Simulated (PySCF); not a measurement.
Match the calculated data to a structure.

All candidates are C4H5OP.

- NMR, other nuclei: isotropic shieldings of nuclei other than C and H, by class: -24 (1 O), 203 (1 P) ppm [GIAO PBE0/pcSseg-1]
- Rotational structure: rotational constants A, B, C: 5.048, 3.313, 2.025 GHz [GFN2-xTB]
- 13C NMR: chemical shifts (computed TMS as zero) by class: 205.1 (1 C), 153.1 (1 C), 131.5 (1 C), 21.7 (1 C) ppm [GIAO PBE0/pcSseg-1]
- UV, first state: lowest singlet excitation: 5.30 eV (234 nm, f = 0.151) [TDDFT CAM-B3LYP/def2-SVPD]
- Dipole: 1.00 D [CAM-B3LYP/def2-SVPD]
- 1H NMR: chemical shifts (computed TMS as zero) by class: 8.07 (1 H), 7.17 (1 H), 2.85 (3 H) ppm [GIAO PBE0/pcSseg-1]
- Polarisability: 72.0 au [CAM-B3LYP/def2-SVPD]
- Triplet: lowest triplet excitation (Tamm–Dancoff): 3.17 eV [TDA CAM-B3LYP/def2-SVPD]
- XPS: P2p3/2 135.8, C1s 290.2, C1s 291.1, C1s 291.6, C1s 291.7, O1s 540.1, P1s 2149.4 eV [ΔSCF SCAN, pcX-2 on the ionised atom, pcseg-1 elsewhere, spin-free X2C, 2p3/2 from a spin–orbit splitting computed afterwards within the 2p shell]

Gas-phase values; electronic properties from PySCF, density fitting. Levels stand in brackets. Isolated species at its GFN2-xTB geometry, gas phase. NMR values are class means; diastereotopic atoms form classes of their own.

Question: Which candidate is it?
A. `Cc1cpco1`
B. `Cc1occp1`
C. `O=C=PC1CC1`
D. `Pc1ccoc1`

Answer: B. It is `Cc1occp1`. Numbering: `[CH3:1][c:2]1[o:3][cH:4][cH:5][p:6]1`. 4 carbons fall into 4 classes; from least to most shielded: substituted aromatic carbon [C2] (205.1 ppm), aromatic CH next to a ring oxygen [C4] (153.1 ppm), aromatic CH carbon [C5] (131.5 ppm), benzylic-type carbon [C1] (21.7 ppm). Hydrogen classes from least to most shielded: 1 H on an aromatic CH next to a ring oxygen, C4 (8.07 ppm), 1 H on an aromatic CH carbon, C5 (7.17 ppm), 3 H on a benzylic-type carbon, C1 (2.85 ppm). The other shieldings belong to: -24 ppm, furan-type oxygen [O3]; 203 ppm, phosphorus bonded to 2 C [P6]. The core levels belong to: P2p3/2 135.8 eV, phosphorus bonded to 2 C [P6]; C1s 290.2 eV, aromatic CH carbon [C5]; C1s 291.1 eV, benzylic-type carbon [C1]; C1s 291.6 eV, substituted aromatic carbon [C2]; C1s 291.7 eV, aromatic CH next to a ring oxygen [C4]; O1s 540.1 eV, furan-type oxygen [O3]; P1s 2149.4 eV, phosphorus bonded to 2 C [P6]. The optimised geometry has point group Cs and is an asymmetric top.

The others, at the same levels:
- `O=C=PC1CC1` fails: it has 3 carbon classes against 4; its computed 13C shifts are 223.2 (1 C), 9.4 (2 C), -1.5 (1 C) ppm, 1H shifts are 1.23 (1 H), 0.96 (2 H), 0.41 (2 H) ppm and rotational constant A is 7.061 GHz (against 5.048 GHz).
- `Cc1cpco1` fails: its computed 13C shifts are 188.1 (1 C), 165.7 (1 C), 127.0 (1 C), 18.6 (1 C) ppm, 1H shifts are 8.87 (1 H), 6.88 (1 H), 2.60 (3 H) ppm and rotational constant A is 7.376 GHz (against 5.048 GHz).
- `Pc1ccoc1` fails: its computed 13C shifts are 148.9 (1 C), 148.1 (1 C), 121.0 (1 C), 117.0 (1 C) ppm, 1H shifts are 7.54 (1 H), 7.44 (1 H), 6.66 (1 H), 3.81 (2 H) ppm and rotational constant A is 8.919 GHz (against 5.048 GHz).

Each candidate is one conformer, not necessarily the lowest. Dipoles, sizes and rotational constants follow the conformer. The torsions of the flexible species, by atom-mapped SMILES:
- `[O:1]=[C:2]=[P:3][CH:4]1[CH2:5][CH2:6]1`: C2–P3–C4–C5 94°
- `[PH2:1][c:2]1[cH:3][cH:4][o:5][cH:6]1`: H–P1–C2–C3 71°, H–P1–C2–C3 164°

Time and hardware: 9 timed runs behind this (inputs of 11 atoms) needed 11 to 59 s of wall time each (median 21 s), on one thread of various Arm Neoverse and Intel Xeon processors (where recorded). Among them: PBE0/pcSseg-1 NMR shielding (4 runs), 11 to 24 s each; TDDFT CAM-B3LYP/def2-SVPD, 21 s; TDDFT B3LYP/def2-SVPD (2 runs), 19 to 56 s each. The times give a sense of scale, and aren't a controlled comparison. Some hosts were shared, so the times are rough.
